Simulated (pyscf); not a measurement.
## Hydrogen abstraction: H₃C–SiH(Cl)–Cl + H atom (H•) -> H₃C–Si•(Cl)–Cl + hydrogen (H₂)

Gas phase, doublet surface, charge 0. Bonds broken: Si2–H8. Bonds formed: H8–H9. Optimised with ωB97X-D3(BJ)/def2-SVP in PySCF.

Transition state (Å):

```xyz
9

C      0.3443    -0.1212     0.2133
Si    -1.3583     0.0884    -0.4983
Cl    -1.7566    -1.4459    -1.8128
Cl    -2.7547     0.0491     1.0147
H      0.4121    -1.0834     0.7445
H      0.5645     0.6901     0.9245
H      1.0988    -0.1077    -0.5886
H     -1.5420     1.4489    -1.2823
H     -1.6885     2.4680    -1.8703
```

One imaginary mode, 1024i cm⁻¹; descent along it reached the two sides named.

```tsv
bond	change	reactant side (Å)	saddle	product side
Si2–H8	breaks	1.480	1.581	3.1
H8–H9	forms	3.4	1.186	0.761
```

Electronic energies relative to the separated reactants (kcal/mol):

```json
[
 {"level": "ωB97X-D3(BJ)/def2-TZVP", "barrier": "4.9", "reaction energy": "-11.2", "reverse barrier": "16.1"},
 {"level": "PBE/def2-TZVP", "barrier": "-0.4", "reaction energy": "-15.0", "reverse barrier": "14.6"},
 {"level": "r²SCAN/def2-TZVP", "barrier": "-1.1", "reaction energy": "-15.5", "reverse barrier": "14.4"},
 {"level": "B3LYP-D3(BJ)/def2-TZVP", "barrier": "-0.1", "reaction energy": "-15.6", "reverse barrier": "15.5"},
 {"level": "PBE0-D3(BJ)/def2-TZVP", "barrier": "1.7", "reaction energy": "-12.4", "reverse barrier": "14.0"},
 {"level": "M06-2X/def2-TZVP", "barrier": "5.7", "reaction energy": "-14.0", "reverse barrier": "19.8"},
 {"level": "ωB97M-D3(BJ)/def2-TZVP", "barrier": "4.9", "reaction energy": "-10.7", "reverse barrier": "15.6"},
 {"level": "HF/def2-TZVP", "barrier": "14.1", "reaction energy": "-5.5", "reverse barrier": "19.5"}
]
```

With ωB97M-D3(BJ)/def2-TZVP energies and thermal terms (ideal gas, 1 atm, RRHO with modes under 100 cm⁻¹ raised to 100, one conformer, R ln 2 for rigid chiral ones), in kcal/mol:

```tsv
T (K)	ΔH‡	ΔG‡	ΔH	ΔG
298	3.3	9.5	-9.7	-11.2
600	3.1	15.8	-9.8	-12.8
900	3.0	22.2	-10.2	-14.3
1200	2.8	28.6	-10.9	-15.6
```

At PBE, r²SCAN and (barely) B3LYP-D3(BJ) this geometry lies under the reactants; that is no barrier but a single point on another level's saddle; such a level's own saddle, if it has one, lies nearer that side and is low. This is the saddle that the search found; another between the same sides may lie lower. The angle at the transferred H is 180°.
